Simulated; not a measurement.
## Abstraction of Cl: C4H9Cl + C2HF2 → C4H9 + C2HClF2

Species: C4H9Cl (2-chloro-2-methylpropane) `CC(C)(C)Cl`, singlet; C2HF2 `[CH]=C(F)F`, doublet; C4H9 (tert-butyl radical) `C[C](C)C`, doublet; C2HClF2 `FC(F)=CCl`, singlet. A radical takes Cl: the energy is the difference in strength between two C–Cl bonds in different surroundings.

Shapes, held fixed at every level: PBE0-D4/def2-TZVP. Programs: an electronic-structure code. The zero-point and thermal change to 298 K, harmonic and unscaled (PBE0-D4/def2-TZVP), is -0.9 kJ/mol.

```tsv
level	kind	ΔH(298 K) (kJ/mol)	core time (sum over the molecules)
SPW92/def2-TZVPP	LDA	-65.1	15 s
PBE-D4/def2-TZVPP	GGA	-60.2	28 s
B3LYP-D4/def2-TZVPP	global hybrid	-54.5	54 s
BHLYP-D4/def2-TZVPP	global hybrid	-49.9	39 s
r2SCAN0-D4/def2-TZVPP	global hybrid	-51.2	56 s
wB97M-V/def2-TZVPP	range-separated hybrid	-46.4	1.8 min
wB97X-V/def2-TZVPP	range-separated hybrid	-49.4	79 s
B2PLYP/def2-TZVPP	double hybrid	-51.4	61 s
```

B2PLYP/def2-TZVPP gives ΔH(298 K) = -51.4 kJ/mol; the levels span -65.1 to -46.4. The median of the levels is -51.3. No measured value is set beside it here. Spin contamination: C2HF2 (⟨S²⟩ up to 0.90). Open shells run unrestricted. Core time is wall time times threads, on shared x86 and Arm servers, and rough.

Cost: 36 timed runs behind this (inputs of 5 to 14 atoms) took 0.7 s to 2.4 min of wall time each (median 4.5 s), on 2 to 4 threads of Intel Xeon 6975P-C or Intel Xeon Platinum 8488C (where recorded). Some hosts were shared with other jobs. The program was a development build.
